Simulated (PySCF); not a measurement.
# `CC(=O)C#N`: 4 charge schemes on one density

C₃H₃NO.
Structure used (GFN2-xTB), in Å, numbered top down from 1:
```
atom  x, y, z in Å
C1    -0.9251   -0.2068    0.1106
C2     0.3060    0.6407   -0.0351
O3     0.3357    1.8422   -0.0315
C4     1.5094   -0.1687   -0.1906
N5     2.4400   -0.8235   -0.3108
H6    -0.8201   -0.8597    0.9763
H7    -1.0351   -0.8404   -0.7689
H8    -1.8017    0.4258    0.2253
```

Density: PBE0/pcSseg-1 (PySCF); schemes: Mulliken, IAO, Hirshfeld and ESP-fitted. Isolated species at its GFN2-xTB geometry, gas phase.

What partial charge does each atom carry?

In e:

```csv
atom,environment,Mulliken,IAO,Hirshfeld,ESP-fitted
C1,methyl carbon next to a carbonyl,-0.272,-0.473,-0.111,-0.548
C2,acyl cyanide carbonyl carbon,+0.237,+0.371,+0.194,+0.633
O3,ketone oxygen,-0.299,-0.344,-0.191,-0.436
C4,nitrile carbon,+0.060,+0.088,+0.083,+0.197
N5,nitrile nitrogen,-0.204,-0.178,-0.172,-0.356
H6,methyl hydrogen,+0.161,+0.179,+0.067,+0.170
H7,methyl hydrogen,+0.161,+0.179,+0.067,+0.170
H8,methyl hydrogen,+0.155,+0.176,+0.063,+0.171
```

Mean size of the charges over all atoms: ESP-fitted 0.335 e, IAO 0.249 e, Mulliken 0.193 e, Hirshfeld 0.118 e. Each set sums to the total charge, 0, to within 0.001 e. The Mulliken scheme counts on each atom the diagonal of the density matrix times the overlap matrix over that atom's basis functions. The ESP scheme fits charges at the nuclei, held to the total charge, to the electrostatic potential on points at 1.4 to 2.0 times the van der Waals radii.

Lowest charge. The schemes don't all agree: Mulliken O3 (-0.299); IAO C1 (-0.473); Hirshfeld O3 (-0.191); ESP-fitted C1 (-0.548).

Highest charge. All schemes agree: Mulliken C2 (+0.237); IAO C2 (+0.371); Hirshfeld C2 (+0.194); ESP-fitted C2 (+0.633).

How closely do the schemes follow one another over all atoms?

Correlation coefficient and root-mean-square difference: Mulliken with IAO 0.98, 0.089 e; IAO with ESP-fitted 0.97, 0.126 e; Hirshfeld with ESP-fitted 0.96, 0.256 e; Mulliken with ESP-fitted 0.95, 0.192 e; Mulliken with Hirshfeld 0.95, 0.091 e; IAO with Hirshfeld 0.91, 0.167 e.

How many electrons does the Hirshfeld scheme count on O3?

Z − q = 8 − (-0.191) = 8.191.

Sum the charges by element, for elements with more than one atom.

```json
{"element": "C", "atoms": "3", "Mulliken": "+0.026", "IAO": "-0.013", "Hirshfeld": "+0.166", "ESP-fitted": "+0.282"}
{"element": "H", "atoms": "3", "Mulliken": "+0.476", "IAO": "+0.534", "Hirshfeld": "+0.197", "ESP-fitted": "+0.510"}
```

The run behind these numbers computed NMR shieldings as well. The run took 4.6 s of wall time on an x86-64 server with one thread (shared host).
